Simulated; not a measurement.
Pulling on the C1–Si2 bond in CH6Si (SMILES C[SiH3]) (multiplicity 1 held, fragments rigid). Energies count from the point at 1.876 Å.
Geometry at that point (charge 0, multiplicity 1):
| atom | x (Å) | y (Å) | z (Å) |
|---|---|---|---|
| C | -1.2365 | -0.1163 | 0.0188 |
| Si | 0.6312 | 0.0594 | -0.0096 |
| H | -1.6836 | 0.5956 | 0.7151 |
| H | -1.5280 | -1.1213 | 0.3295 |
| H | -1.6596 | 0.0675 | -0.9705 |
| H | 1.0209 | 1.4268 | -0.4324 |
| H | 1.2327 | -0.9104 | -0.9573 |
| H | 1.2000 | -0.1916 | 1.3372 |

Restricted levels (R-, RO-) in cc, def2 and unpolarised 6-31G sets keep to the state of the molecule at rest. U- levels take the lowest unrestricted solution at each point, which mixes spins at long bonds. Active spaces are followed from a long bond inwards. Of the coupled-cluster curves, these end over 12 kcal/mol above U-CCSD(T), on another limit or by the restricted method's failure: R-CCSD/cc-pV(T+d)Z. Levels need not reach the same state.

Frozen-core correlation.

Run with an electronic-structure code (Gaussian orbitals).

Energies in eV.

| R (Å) | R-CCSD/cc-pV(T+d)Z | U-CCSD/cc-pV(T+d)Z | SC-NEVPT2 on CASSCF(2,2)/cc-pV(T+d)Z | FIC-NEVPT4(SD) on CASSCF(2,2)/cc-pV(T+d)Z | FIC-MRCISD+Q on CASSCF(2,2)/cc-pV(T+d)Z |
|---|---|---|---|---|---|
| 1.501 | 2.45 | 2.45 | 2.44 | 2.46 | 2.46 |
| 1.689 | 0.45 | 0.45 | 0.46 | 0.46 | 0.45 |
| 1.876 | 0.00 | 0.00 | 0.00 | 0.00 | 0.00 |
| 2.064 | 0.25 | 0.25 | 0.23 | 0.24 | 0.24 |
| 2.251 | 0.80 | 0.80 | 0.76 | 0.77 | 0.78 |
| 2.533 | 1.77 | 1.77 | 1.69 | 1.70 | 1.71 |
| 2.814 | 2.68 | 2.72 | 2.55 | 2.54 | 2.56 |
| 3.283 | 3.82 | 3.78 | 3.56 | 3.53 | 3.55 |
| 3.752 | 4.51 | 4.12 | 4.05 | 4.01 | 4.02 |
| 4.315 | 4.91 | 4.21 | 4.26 | 4.20 | 4.22 |
| 5.066 | 5.12 | 4.23 | 4.31 | 4.26 | 4.27 |
| 6.004 | 5.19 | 4.23 | 4.32 | 4.27 | 4.28 |

Doubts at one or more of the structures used: a restricted determinant that unrestricted orbitals would lower (R-CCSD/cc-pV(T+d)Z); other coupled-cluster roots lie near (R-CCSD/cc-pV(T+d)Z); a spin-contaminated determinant (U-CCSD/cc-pV(T+d)Z); T1 above 0.05 (U-CCSD/cc-pV(T+d)Z); the program's own flag: other amplitudes (U-CCSD/cc-pV(T+d)Z).

The program is a first-principles code.
